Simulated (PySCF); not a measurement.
Isomers of C8H6. Level of theory: PBE0-D3(BJ)/def2-SVP geometry optimisation, gas phase (PySCF). Energies are electronic, without zero-point or thermal terms, for one conformer each. No frequencies were run at this level. Point groups hold within 0.08 Å.

Task: Rank from lowest to highest electronic energy at this level (kcal/mol).
A. `CC#CCC#CC#C`
B. `c1(C#C)ccccc1` (phenylacetylene)

Result: B (0.0), A (89.3).

As drawn, the lower has an aromatic ring, which the higher lacks.

| SMILES | E (Eh) | E rel (kcal/mol) | dipole (D) | point group | A, B, C (MHz) |
| --- | --- | --- | --- | --- | --- |
| C#Cc1ccccc1 | -307.81236 | 0.0 | 0.65 | C2v | 5681, 1527, 1203 |
| C#CC#CCC#CC | -307.67006 | 89.3 | 1.26 | – | 5749, 691.3, 621.9 |

Task: How do the relative energies change in single points at CAM-B3LYP/def2-SVPD (no added dispersion term) on the same geometries?

Result: 
```
     SMILES  PBE0-D3(BJ)/def2-SVP (kcal/mol)  CAM-B3LYP/def2-SVPD (kcal/mol)  shift
C#Cc1ccccc1                              0.0                             0.0    0.0
C#CC#CCC#CC                             89.3                            84.3   -5.0
```

Each column counts from its own lowest isomer. The order is unchanged; the largest shift is 5.0 kcal/mol.

Wall time of the runs with 14 atoms in the input: PBE0-D3(BJ)/def2-SVP geometry optimisation (2 runs), 24 to 51 s each; TDDFT CAM-B3LYP/def2-SVPD (2 runs), 53 s to 2.3 min each. They ran on one thread (processor not recorded). The times give a sense of scale, and aren't a controlled comparison.
